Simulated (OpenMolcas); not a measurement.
# CH6Al− ([AlMeH3]-) at MP2/cc-pVDZ

We compute a geometry optimisation of CH6Al− ([AlMeH3]-). 

The results are computed with OpenMolcas 26.06.

1 further run of the same task is left out (set aside as unsound or not needed).

**1. Starting point**

CH6Al−: 8 atoms, total charge -1, spin state singlet. SMILES: `[H][Al-]([H])([H])[CH3]`. At this shape a bond of the SMILES string is far longer than usual. The run starts from this shape.

Bond lengths: Al1–C2 2.049 Å, C2–H3 1.100 Å, C2–H4 1.101 Å, C2–H5 1.101 Å, Al1–H6 1.625 Å, Al1–H8 1.626 Å. Angles: Al1–C2–H3 113.7°, Al1–C2–H4 113.4°, Al1–C2–H5 113.6°, C2–Al1–H6 109.4°, C2–Al1–H8 109.5°, H3–C2–H4 105.1°, H3–C2–H5 105.1°, H4–C2–H5 105.0°, H6–Al1–H8 109.5°.

**2. A geometry optimisation at MP2/cc-pVDZ**

The input, input.xyz:

```xyz
8

Al     0.370842    -0.666171    -0.719482
C      0.375032    -0.673551     1.329748
H     -0.629038    -0.609131     1.774588
H      0.937462     0.164569     1.768928
H      0.823862    -1.578621     1.766268
H      1.902632    -0.684351    -1.262972
H     -0.750450     1.341990    -1.520820
H     -0.413928    -1.980541    -1.266432
```

The input, run.input:

```
&GATEWAY
 Coord = input.xyz
 Basis = cc-pVDZ
 Group = NoSym
>>> EXPORT MOLCAS_MAXITER=40
>>> Do While

&SEWARD

&SCF
 Charge = -1
 PrOrbitals = 1 1

&MBPT2
 Frozen = 6
 Grdt

&SLAPAF
>>> EndDo
```

Run with:

```
$ export MOLCAS_MEM=1860
$ pymolcas run.input > run.log
```

Output:

```text
--- Start Module: gateway ---
[...]
--- Stop Module: gateway /rc=_RC_ALL_IS_WELL_ ---
[...]
      Basis functions           62
[...]
       Convergence after  13 Iterations
[...]
::    Total SCF energy                               -283.2274347894
[...]
WARNING!
Default frozen orbitals as non valence orbitals is overwritten by user input.
Default values:   3
[...]
       Reference weight ( Cref**2 )         =        0.90683
::    Total MBPT2 energy                             -283.4744463665
[...]
      Total MBPT2 calculations                           0.90      1.13
[...]
 *              Molecular gradients               *
 **************************************************
  Irreducible representation: a
 ------------------------------------------------------------------------------------------
                              X                       Y                       Z
 ------------------------------------------------------------------------------------------
  AL1               1.23108720296468E-02   -2.19679593498658E-02    3.64113446298830E-03
  C2                2.54941846103893E-03   -5.53783952185660E-03    2.51072395857310E-03
  H3                6.64302689212226E-03   -5.05013874616211E-04   -1.68200450390898E-04
  H4               -3.30257844683968E-03   -5.37008823222695E-03    1.40118920008980E-05
  H5               -3.50036312923585E-03    7.01553302572400E-03    2.23323186082669E-03
  H6                2.03447814587143E-04   -3.79117224745956E-03    2.37509668628921E-03
  H7               -1.81050027187010E-02    3.23974720992222E-02   -1.29569559143659E-02
  H8                3.20117909739537E-03   -2.24093189893892E-03    2.35095750411896E-03
[...]
WARNING!
Default frozen orbitals as non valence orbitals is overwritten by user input.
Default values:   3
[...]
WARNING!
Default frozen orbitals as non valence orbitals is overwritten by user input.
Default values:   3
[...]
WARNING!
Default frozen orbitals as non valence orbitals is overwritten by user input.
Default values:   3
[...]
WARNING!
Default frozen orbitals as non valence orbitals is overwritten by user input.
Default values:   3
[...]
--- Start Module: slapaf ---
[...]
 Geometry is converged in  27 iterations to a Minimum Structure
*****************************************************************************************************************
*****************************************************************************************************************
++ Geometry section
********************************************************************************
  Geometrical information of the final structure
********************************************************************************
  NOTE: on convergence the final predicted structure will be printed here.
  This is not identical to the structure printed in the head of the output.
 *********************************************************
[...]
--- Stop Module: slapaf /rc=_RC_INVOKED_OTHER_MODULE_ ---
--- Start Module: last_energy ---
[...]
       Convergence after   3 Iterations
[...]
::    Total SCF energy                               -283.2734200039
[...]
      Total spin, S                                     0.0000000000
[...]
      Total electronic charge=   26.000000
      Total            charge=   -1.000000
[...]
WARNING!
Default frozen orbitals as non valence orbitals is overwritten by user input.
Default values:   3
[...]
       Reference weight ( Cref**2 )         =        0.90890
::    Total MBPT2 energy                             -283.5225106668
[...]
      Dipole Moment (debye):
      Origin of the operator (angstrom)=    0.3219   -0.5765   -0.0665
                   X=  5.3201E-02               Y= -9.3901E-02               Z=  3.0317E+00           Total=  3.0336E+00
      Center of Charge (angstrom)
[...]
      Total MBPT2 calculations                           0.88      1.05
--- Stop Module: last_energy /rc=_RC_ALL_IS_WELL_ ---
[...]
```

Wall time 1.7 min (1 thread of Arm Neoverse V2, shared host); peak memory 0.4 GiB.

Step by step:

| step | energy from the first frame kept (eV) | largest force (eV/Å) |
| --- | --- | --- |
| 0 | 0.0000 | 2.0214 |
| 2 | -0.5663 | 2.0110 |
| 4 | -1.0671 | 1.7506 |
| 6 | -1.2957 | 0.2160 |
| 8 | -1.2959 | 0.2049 |
| 10 | -1.3060 | 0.1654 |
| 12 | -1.3077 | 0.0537 |
| 14 | -1.3078 | 0.0204 |
| 16 | -1.3079 | 0.0132 |
| 18 | -1.3079 | 0.0095 |
| 20 | -1.3079 | 0.0052 |
| 22 | -1.3079 | 0.0028 |
| 24 | -1.3079 | 0.0014 |
| 26 | -1.3079 | 0.0012 |

After the run. Bond lengths: Al1–C2 2.054 Å, C2–H3 1.109 Å, C2–H4 1.109 Å, C2–H5 1.109 Å, Al1–H6 1.649 Å, Al1–H7 1.649 Å, Al1–H8 1.649 Å. Some angles: Al1–C2–H3 112.2°, Al1–C2–H4 112.2°, Al1–C2–H5 112.2°, C2–Al1–H6 109.6°, C2–Al1–H7 109.6°, C2–Al1–H8 109.6°, H3–C2–H4 106.6°, H3–C2–H5 106.6°, H4–C2–H5 106.6°, H6–Al1–H7 109.3°.

**3. Summary of results**

Level: MP2/cc-pVDZ, 6 core orbitals frozen.

```
                                             quantity          value
                              total energy at the end  -283.52251 Eh
                  HOMO energy (Hartree–Fock orbitals)       -5.12 eV
                  LUMO energy (Hartree–Fock orbitals)        8.54 eV
HOMO–LUMO gap (to an unbound level, set by the basis)       13.66 eV
          correlation energy (6 core orbitals frozen)     -249.1 mEh
```

In words: At the final geometry: Bond lengths: Al1–C2 2.054 Å, C2–H3 1.109 Å, C2–H4 1.109 Å, C2–H5 1.109 Å, Al1–H6 1.649 Å, Al1–H7 1.649 Å, Al1–H8 1.649 Å. Some angles: Al1–C2–H3 112.2°, Al1–C2–H4 112.2°, Al1–C2–H5 112.2°, C2–Al1–H6 109.6°, C2–Al1–H7 109.6°, C2–Al1–H8 109.6°, H3–C2–H4 106.6°, H3–C2–H5 106.6°, H4–C2–H5 106.6°, H6–Al1–H7 109.3°. The optimisation took 26 steps and changed the energy by -1.308 eV. Mulliken charges of the mean-field density run from -0.35 on C2 to +0.43 on Al1; they depend strongly on the basis.
